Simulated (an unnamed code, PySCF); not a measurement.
Species: N-dichloroboranylpropan-2-amine, C3H8BCl2N, net charge 0, singlet state. 
Geometry from a B3LYP-D3(BJ)/def2-TZVP (unnamed code) optimisation:
```
C
H 1 1.0924
N 1 1.4766 2 104.97
H 3 1.0079 1 113.49 2 0.00
B 3 1.3844 4 115.15 1 -180.00
C 1 1.5274 2 107.60 3 119.32
H 6 1.0893 1 111.10 2 178.92
H 6 1.0906 7 108.37 1 -121.84
H 6 1.0914 7 108.19 8 -117.33
C 1 1.5274 2 107.60 3 -119.32
H 10 1.0893 1 111.10 2 -178.92
H 10 1.0906 11 108.37 1 121.84
H 10 1.0914 11 108.19 12 117.33
Cl 5 1.7731 3 123.60 4 -180.00
Cl 5 1.7807 3 118.73 4 0.00
```
Charge 0, spin multiplicity 1.


Quantity: enthalpy of formation at 298 K (from the atomisation energy, B3LYP-D3(BJ)/def2-TZVP harmonic zero-point and thermal terms from PySCF, and the atoms' enthalpies of formation in the G2/97 table, which holds older values for B and Si; no spin-orbit terms, and no core term in the frozen-core levels), in eV. Valence correlation only, unless marked. UHF or UKS for open shells. No spin-orbit coupling. No relativistic terms. The coupled-cluster limit lacks core correlation, which all-electron functionals hold. Basis-set limits of correlation are two-point, X^-3; Hartree-Fock from the larger set.

```
level                         program  enthalpy of formation at 298 K (eV)
---------------------  --------------  -----------------------------------
PBE-D3(BJ)/def2-TZVPD  unnamed + dftd3                                -6.13
BLYP-D4/def2-TZVPD    unnamed + dftd4                                -4.43
BLYP/def2-TZVPD               unnamed                                -3.54
PBE0/STO-3G                   unnamed                               -15.89
PBE0-D4/def2-TZVP     unnamed + dftd4                                -5.24
BHLYP/def2-TZVPD              unnamed                                -2.67
HSE06-D4/def2-TZVPD   unnamed + dftd4                                -5.29
```

Q: Predict the CCSD(T)/CBS(cc-pV(T+d)Z,cc-pV(Q+d)Z) result (unnamed code).

A: -4.60 eV
